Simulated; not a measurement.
in.yaml

```yaml
crystal:
  periodic: [false, false, false]
  atoms:
    - {symbol: Ga, position_ang: [0.000000, 0.000000, 0.000000]}
    - {symbol: Be, position_ang: [0.000000, 0.000000, 2.686400]}
basis:
  gaussian: {orbitals: def2-SVP}
total_charge: 1
correlation: {active_space: {window: {electrons: 4, orbitals: 6}, fixed_orbitals: true}}
```

```sh
$ dft run in.yaml --threads 1 --pin off --events-out ev --progress --plain --max-ram 2393MiB
```

Output:

```
447 factors; integrals over basis functions are off by at most 3.7e-4 eV
mean field evaluation 1: about -52717.3944 eV, gradient 5.3e0 eV
mean field evaluation 2: about -52717.4069 eV, gradient 5.3e0 eV
mean field evaluation 4: about -52717.5545 eV, gradient 7.5e-1 eV
mean field evaluation 8: about -52717.5591 eV, gradient 1.9e-1 eV
mean field -52717.55936282 eV, -1937.3345733383 hartree, gradient 7.1e-7 eV, S^2 0.000000; 0 other end points of the search recorded, 0 dependent functions left out
reference -52717.55936282 eV, -1937.3345733383 hartree; 17, 17 occupied and 24, 24 virtual orbitals, 447 factors
state -52718.35583635 eV, -1937.3638432010 hartree
WARN: the results are in doubt because the space or a class takes a part of the degenerate orbitals at -2.6547 eV
Total energy: -52718.35583635 eV, -1937.3638432010 hartree
In doubt: the space or a class takes a part of the degenerate orbitals at -2.6547 eV
```

Ran on 1 thread of Arm Neoverse V2, shared host: 0.21 s wall, 0.07 GiB peak host memory.
